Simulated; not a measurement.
Job for the program: U-CCSD(T)/aug-cc-pVTZ on LiF, a point of a bond scan (R = 1.718 Å).

Input:
```yaml
crystal:
  periodic: [false, false, false]
  atoms:
    - {symbol: Li, position_ang: [-0.00000000, -0.00000000, -1.17123669]}
    - {symbol: F, position_ang: [0.00000000, 0.00000000, 0.54657712]}
basis:
  gaussian:
    orbitals: aug-cc-pVTZ
correlation: {method: ccsd_t, electrons: outside_noble_gas}
scf: {omitted_lower_state_checks: [cluster_reference]}
magnetization: {spin_polarized: true, initial_magnetization: 0}
```

What total energy does the run end on?

-107.2717 hartree (reference determinant -106.9772, T1 diagnostic 0.017).

How many basis functions does it have, and what does it roughly cost on one machine?

92 functions; around 7 core-seconds (rough).
